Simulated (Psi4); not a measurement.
**C2Cl4 (tetrachloroethylene): levels of theory compared**

Aim: a comparison of 4 runs (B3LYP/def2-SVP, M06-2X/def2-SVP, PBE0/def2-SVP, wB97X/def2-SVP) of C2Cl4 (tetrachloroethylene). 

Program for the calculation: Psi4 1.11.

2 further runs of the same task are left out: 2 set aside as unsound or not needed. Runs told in other sessions of the task aren't counted.

### 1 The structure to begin with

The species is C2Cl4 (6 atoms), meant as a singlet with charge 0. As SMILES, `ClC(Cl)=C(Cl)Cl`. The Cl1–C2 distance was set to 3.747 Å, away from the relaxed value. At this shape a bond of the SMILES string is far longer than usual.

Bond lengths: C2–Cl3 1.703 Å, C2–C4 1.339 Å, C4–Cl5 1.703 Å, C4–Cl6 1.703 Å. Angles: Cl3–C2–C4 122.2°, C2–C4–Cl5 122.2°, C2–C4–Cl6 122.2°, Cl5–C4–Cl6 115.6°.

### 2 Energy and forces at B3LYP/def2-SVP (run 1)

c2cl4.xyz reads:

```xyz
6
C2Cl4
Cl    -0.854436    -4.053579    -0.006002
C     -0.587310    -0.316610     0.054960
Cl    -2.058230     0.523580     0.231720
C      0.587310     0.316610    -0.054970
Cl     2.058230    -0.523580    -0.231720
Cl     0.708730     2.015210    -0.027250
```

job.py reads:

```python
import psi4

psi4.set_memory('2200 MB')
psi4.set_num_threads(1)
psi4.core.set_output_file('psi4.out', False)

with open('c2cl4.xyz') as f:
    atoms = ''.join(f.readlines()[2:])
mol = psi4.geometry('0 1\n' + atoms + 'symmetry c1\nno_reorient\nno_com')

psi4.set_options({
    'basis': 'def2-SVP',
    'puream': True,
    'e_convergence': 1e-09,
    'd_convergence': 1e-08,
    'scf_type': 'pk',
    'dft_radial_points': 99,
    'dft_spherical_points': 590,
})

energy_value, wavefunction = psi4.gradient('b3lyp', molecule=mol, return_wfn=True)
print('gradient / Eh bohr^-1')
print(energy_value.np.round(6))
print(f'energy = {wavefunction.energy():.10f} Eh')
```

Run with:

```bash
$ python job.py
```

psi4.out:

```text
[...]
  Running in c1 symmetry.
[...]
  Nuclear repulsion =  423.493282451332334
[...]
  Multiplicity = 1
[...]
  Nalpha       = 40
  Nbeta        = 40
[...]
    Number of basis functions: 100
[...]
   @RKS iter   1: -1915.92322965520839    2.23315e-01   5.51764e-03 ADIIS/DIIS
[...]
   @RKS iter  23: -1916.20693397979653    4.54747e-13   3.95538e-09 DIIS
[...]
  @RKS Final Energy: -1916.20693397979653
   => Energetics <=
    Nuclear Repulsion Energy =            423.4932824513323339
    One-Electron Energy =               -3485.8033496594780445
    Two-Electron Energy =                1245.7676892278500418
    DFT Exchange-Correlation Energy =     -99.6645559995010615
    Empirical Dispersion Energy =           0.0000000000000000
    VV10 Nonlocal Energy =                  0.0000000000000000
    Total Energy =                      -1916.2069339797965313
[...]
 Multipole Moments:
 ------------------------------------------------------------------------------------
     Multipole            Electronic (a.u.)      Nuclear  (a.u.)        Total (a.u.)
 ------------------------------------------------------------------------------------
 L = 1.  Multiply by 2.5417464519 to convert [e a0] to [Debye]
 Dipole X            :          4.7085926           -4.6808554            0.0277372
 Dipole Y            :         67.2590963          -65.4833056            1.7757907
 Dipole Z            :          1.1078892           -1.0683453            0.0395439
 Magnitude           :                                                    1.7764474
[...]
  -Total Gradient:
     Atom            X                  Y                   Z
    ------   -----------------  -----------------  -----------------
       1       -0.001442286824    -0.018474289382    -0.000288429729
       2        0.015286381640    -0.030395807253    -0.002355377723
       3       -0.004122324868     0.027026583052     0.001085748367
       4        0.001633936722     0.030881650052     0.000565033930
       5       -0.009865307100     0.008727566827     0.001259327648
       6       -0.001494589184    -0.017766673337    -0.000265878849
[...]
```

On the terminal:

```text
gradient / Eh bohr^-1
[[-0.001442 -0.018474 -0.000288]
 [ 0.015286 -0.030396 -0.002355]
 [-0.004122  0.027027  0.001086]
 [ 0.001634  0.030882  0.000565]
 [-0.009865  0.008728  0.001259]
 [-0.001495 -0.017767 -0.000266]]
energy = -1916.2069339798 Eh
```

Wall time 42 s (1 thread of Intel Xeon Platinum 8259CL at 2.50GHz (Skylake/Cascade Lake), shared host); peak memory 0.99 GiB.

### 3 Energy and gradient at M06-2X/def2-SVP (run 2)

c2cl4.py reads:

```python
import psi4

psi4.set_memory('2200 MB')
psi4.set_num_threads(1)
psi4.core.set_output_file('psi4.out', False)

geom = psi4.geometry("""
0 1
Cl
C 1 3.747
Cl 2 1.703164 1 115.60152
C 2 1.338949 3 122.19942 1 -179.999
Cl 4 1.703163 2 122.19941 3 179.9996
Cl 4 1.70316 2 122.19905 3 -0.00066
units angstrom
symmetry c1
no_reorient
no_com
""")

psi4.set_options({
    'basis': 'def2-SVP',
    'puream': True,
    'e_convergence': 1e-09,
    'd_convergence': 1e-08,
    'scf_type': 'pk',
    'dft_radial_points': 99,
    'dft_spherical_points': 590,
})

result, w = psi4.gradient('m06-2x', return_wfn=True)
psi4.oeprop(w, 'WIBERG_LOWDIN_INDICES', 'DIPOLE', 'MAYER_INDICES')
print('gradient / Eh bohr^-1')
print(result.np.round(6))
print(f'energy = {w.energy():.10f} Eh')
for k, v in sorted(psi4.core.scalar_variables().items()):
    print(f'{k:45s} {v:18.10f}')
```

Run with:

```bash
$ python c2cl4.py
```

psi4.out:

```text
[...]
  Running in c1 symmetry.
[...]
  Nuclear repulsion =  423.493307717312462
[...]
  Multiplicity = 1
[...]
  Nalpha       = 40
  Nbeta        = 40
[...]
    Number of basis functions: 100
[...]
   @RKS iter   1: -1915.85139822095448    6.37910e-02   3.96020e-03 ADIIS/DIIS
[...]
   @RKS iter  18: -1916.04371759297192   -4.77485e-12   7.77934e-09 DIIS
[...]
  @RKS Final Energy: -1916.04371759297192
   => Energetics <=
    Nuclear Repulsion Energy =            423.4933077173124616
    One-Electron Energy =               -3485.3539255696714463
    Two-Electron Energy =                1204.4276280148881142
    DFT Exchange-Correlation Energy =     -58.6107277555009887
    Empirical Dispersion Energy =           0.0000000000000000
    VV10 Nonlocal Energy =                  0.0000000000000000
    Total Energy =                      -1916.0437175929719160
[...]
  -Total Gradient:
     Atom            X                  Y                   Z
    ------   -----------------  -----------------  -----------------
       1       -0.000000006325    -0.000292020710    -0.024045386141
       2       -0.000000528287     0.018265008704    -0.033092582512
       3        0.000000214005    -0.014282321361     0.029697159595
       4        0.000000416613     0.000283981140     0.033129779049
       5       -0.000000094850    -0.005029255593     0.005212408183
       6       -0.000000005707     0.001060454755    -0.010920862470
[...]
 Multipole Moments:
 ------------------------------------------------------------------------------------
     Multipole            Electronic (a.u.)      Nuclear  (a.u.)        Total (a.u.)
 ------------------------------------------------------------------------------------
 L = 1.  Multiply by 2.5417464519 to convert [e a0] to [Debye]
 Dipole X            :          0.0000105           -0.0000027            0.0000078
 Dipole Y            :         -0.1015023            0.0000002           -0.1015021
 Dipole Z            :          1.5483138            0.2740128            1.8223266
 Magnitude           :                                                    1.8251512
[...]
```

On the terminal:

```text
gradient / Eh bohr^-1
[[-0.0000e+00 -2.9200e-04 -2.4045e-02]
 [-1.0000e-06  1.8265e-02 -3.3093e-02]
 [ 0.0000e+00 -1.4282e-02  2.9697e-02]
 [ 0.0000e+00  2.8400e-04  3.3130e-02]
 [-0.0000e+00 -5.0290e-03  5.2120e-03]
 [-0.0000e+00  1.0600e-03 -1.0921e-02]]
energy = -1916.0437175930 Eh
CURRENT ENERGY                                  -1916.0437175930
CURRENT REFERENCE ENERGY                        -1916.0437175930
DD SOLVATION ENERGY                                 0.0000000000
DFT FUNCTIONAL TOTAL ENERGY                     -1916.0437175930
DFT TOTAL ENERGY                                -1916.0437175930
DFT VV10 ENERGY                                     0.0000000000
DFT XC ENERGY                                     -58.6107277555
GRID ELECTRONS ALPHA                               39.9999999753
GRID ELECTRONS BETA                                39.9999999753
GRID ELECTRONS TOTAL                               79.9999999507
NUCLEAR REPULSION ENERGY                          423.4933077173
ONE-ELECTRON ENERGY                             -3485.3539255697
PCM POLARIZATION ENERGY                             0.0000000000
PE ENERGY                                           0.0000000000
SCF ITERATION ENERGY                            -1916.0437175930
SCF ITERATIONS                                     18.0000000000
SCF TOTAL ENERGY                                -1916.0437175930
TWO-ELECTRON ENERGY                              1204.4276280149
XC GRID RADIAL POINTS                              99.0000000000
XC GRID SPHERICAL POINTS                          590.0000000000
XC GRID TOTAL POINTS                           317824.0000000000
```

It took 88 s on 1 thread of Intel Xeon Platinum 8259CL at 2.50GHz (Skylake/Cascade Lake), shared host; peak memory 1.1 GiB.

### 4 Energy and forces at PBE0/def2-SVP (run 3)

c2cl4.xyz is that of step 2.

job.py reads:

```python
import psi4

psi4.set_memory('2200 MB')
psi4.set_num_threads(1)
psi4.core.set_output_file('psi4.out', False)

with open('c2cl4.xyz') as f:
    atoms = ''.join(f.readlines()[2:])
geom = psi4.geometry('0 1\n' + atoms + 'symmetry c1\nno_reorient\nno_com')

options = {'basis': 'def2-SVP', 'puream': True, 'e_convergence': 1e-09, 'd_convergence': 1e-08, 'scf_type': 'pk', 'dft_radial_points': 99, 'dft_spherical_points': 590}
psi4.set_options(options)

result = psi4.gradient('pbe0', molecule=geom)
print('gradient / Eh bohr^-1')
print(result.np.round(6))
```

Run with:

```bash
$ python job.py
```

psi4.out:

```text
[...]
  Running in c1 symmetry.
[...]
  Nuclear repulsion =  423.493282451332334
[...]
  Multiplicity = 1
[...]
  Nalpha       = 40
  Nbeta        = 40
[...]
    Number of basis functions: 100
[...]
   @RKS iter   1: -1915.20868484925495    1.82299e-01   4.83638e-03 ADIIS/DIIS
[...]
   @RKS iter  18: -1915.45180673490654   -2.00089e-11   4.10148e-09 DIIS
[...]
  @RKS Final Energy: -1915.45180673490654
   => Energetics <=
    Nuclear Repulsion Energy =            423.4932824513323339
    One-Electron Energy =               -3485.3661320926162261
    Two-Electron Energy =                1239.2970818997528113
    DFT Exchange-Correlation Energy =     -92.8760389933752037
    Empirical Dispersion Energy =           0.0000000000000000
    VV10 Nonlocal Energy =                  0.0000000000000000
    Total Energy =                      -1915.4518067349065404
[...]
 Multipole Moments:
 ------------------------------------------------------------------------------------
     Multipole            Electronic (a.u.)      Nuclear  (a.u.)        Total (a.u.)
 ------------------------------------------------------------------------------------
 L = 1.  Multiply by 2.5417464519 to convert [e a0] to [Debye]
 Dipole X            :          4.7054555           -4.6808554            0.0246001
 Dipole Y            :         67.2871834          -65.4833056            1.8038778
 Dipole Z            :          1.1088949           -1.0683453            0.0405496
 Magnitude           :                                                    1.8045012
[...]
  -Total Gradient:
     Atom            X                  Y                   Z
    ------   -----------------  -----------------  -----------------
       1       -0.001562719754    -0.019682410571    -0.000304506453
       2        0.019839790068    -0.035480807197    -0.002962119989
       3       -0.012799913844     0.030935212078     0.002103483042
       4       -0.002724738552     0.028849647709     0.000980615309
       5       -0.002531874587     0.004225394527     0.000370638553
       6       -0.000222208200    -0.008851389109    -0.000188037060
[...]
```

Standard output:

```text
gradient / Eh bohr^-1
[[-0.001563 -0.019682 -0.000305]
 [ 0.01984  -0.035481 -0.002962]
 [-0.0128    0.030935  0.002103]
 [-0.002725  0.02885   0.000981]
 [-0.002532  0.004225  0.000371]
 [-0.000222 -0.008851 -0.000188]]
```

Run time: 34 s. Hardware: 1 thread of Intel Xeon Platinum 8259CL at 2.50GHz (Skylake/Cascade Lake), shared host; peak memory 0.99 GiB.

### 5 Energy and forces at wB97X/def2-SVP (run 4)

c2cl4.xyz is that of step 4.

calc.py reads:

```python
import psi4

psi4.set_memory('2200 MB')
psi4.set_num_threads(1)
psi4.core.set_output_file('output.dat', False)

with open('c2cl4.xyz') as f:
    atoms = ''.join(f.readlines()[2:])
molecule = psi4.geometry('0 1\n' + atoms + 'symmetry c1')

options = {'basis': 'def2-SVP', 'reference': 'rks', 'puream': True, 'e_convergence': 1e-09, 'd_convergence': 1e-08, 'scf_type': 'pk', 'dft_radial_points': 99, 'dft_spherical_points': 590}
psi4.set_options(options)

E, wfn = psi4.gradient("wb97x", molecule=molecule, return_wfn=True)
psi4.oeprop(wfn, "DIPOLE", "MAYER_INDICES", "WIBERG_LOWDIN_INDICES", title="WB97X")
print('gradient / Eh bohr^-1')
print(E.np.round(6))
print(f'energy = {wfn.energy():.10f} Eh')
```

Run with:

```bash
$ python calc.py
```

output.dat:

```text
[...]
  Running in c1 symmetry.
[...]
  Nuclear repulsion =  423.493282451332334
[...]
  Multiplicity = 1
[...]
  Nalpha       = 40
  Nbeta        = 40
[...]
    Number of basis functions: 100
[...]
   @RKS iter   1: -1915.89479978726035   -6.71201e-02   4.26645e-03 DIIS/ADIIS
[...]
   @RKS iter  19: -1916.09217049998392   -2.50111e-12   4.86377e-09 DIIS
[...]
  @RKS Final Energy: -1916.09217049998392
   => Energetics <=
    Nuclear Repulsion Energy =            423.4932824513323339
    One-Electron Energy =               -3485.2997370849802792
    Two-Electron Energy =                1239.5816844958494585
    DFT Exchange-Correlation Energy =     -93.8674003621852933
    Empirical Dispersion Energy =           0.0000000000000000
    VV10 Nonlocal Energy =                  0.0000000000000000
    Total Energy =                      -1916.0921704999839221
[...]
  -Total Gradient:
     Atom            X                  Y                   Z
    ------   -----------------  -----------------  -----------------
       1       -0.002225500227    -0.029317069446    -0.000464432515
       2        0.017900764406    -0.032487063183    -0.002684312417
       3       -0.013278974091     0.033062545975     0.002205530566
       4       -0.000680216214     0.031952375864     0.000837335944
       5       -0.002281014970     0.004368154039     0.000347355838
       6        0.000585196523    -0.007536892347    -0.000242625756
[...]
 Multipole Moments:
 ------------------------------------------------------------------------------------
     Multipole            Electronic (a.u.)      Nuclear  (a.u.)        Total (a.u.)
 ------------------------------------------------------------------------------------
 L = 1.  Multiply by 2.5417464519 to convert [e a0] to [Debye]
 Dipole X            :          0.0514658            0.0195345            0.0710003
 Dipole Y            :          1.7078435            0.2732794            1.9811229
 Dipole Z            :          0.0353925            0.0044553            0.0398478
 Magnitude           :                                                    1.9827952
[...]
```

On the terminal:

```text
gradient / Eh bohr^-1
[[-0.002226 -0.029317 -0.000464]
 [ 0.017901 -0.032487 -0.002684]
 [-0.013279  0.033063  0.002206]
 [-0.00068   0.031952  0.000837]
 [-0.002281  0.004368  0.000347]
 [ 0.000585 -0.007537 -0.000243]]
energy = -1916.0921705000 Eh
```

Run time: 41 s. Hardware: 1 thread of Intel Xeon Platinum 8259CL at 2.50GHz (Skylake/Cascade Lake), shared host; peak memory 1.1 GiB.

### 6 All runs side by side

| run | level | properties | energy (Eh) | dipole moment (D) | HOMO energy (eV) | LUMO energy (eV) | wall time |
| --- | --- | --- | --- | --- | --- | --- | --- |
| 1 | B3LYP/def2-SVP | – | -1916.206934 | 4.52 | -7.51 | -6.38 | 42 s |
| 2 | M06-2X/def2-SVP | (wiberg, dipole, mayer) | -1916.043718 | 4.64 | -8.66 | -5.86 | 88 s |
| 3 | PBE0/def2-SVP | – | -1915.451807 | 4.59 | -7.89 | -6.42 | 34 s |
| 4 | wB97X/def2-SVP | (dipole, mayer, wiberg) | -1916.092170 | 5.04 | -9.60 | -4.92 | 41 s |

### 7 What came out

```
                       quantity           value
            run 4: total energy  -1916.09217 Eh
           run 4: dipole moment          5.04 D
             run 4: HOMO energy        -9.60 eV
             run 4: LUMO energy        -4.92 eV
           run 4: HOMO–LUMO gap         4.67 eV
run 4: largest force on an atom      1.912 eV/Å
```

In words: The dipole moment (its size) runs from 4.52 D (B3LYP/def2-SVP) to 5.04 D (wB97X/def2-SVP). The HOMO–LUMO gap runs from 1.13 eV (B3LYP/def2-SVP) to 4.67 eV (wB97X/def2-SVP). Totals of different functionals can't be ranked against each other. In all runs a closed-shell determinant meets a far-stretched bond; if it breaks into open shells, such a determinant describes it badly, and no broken-symmetry solution was shown. All runs together took 3.4 min, the longest 88 s.
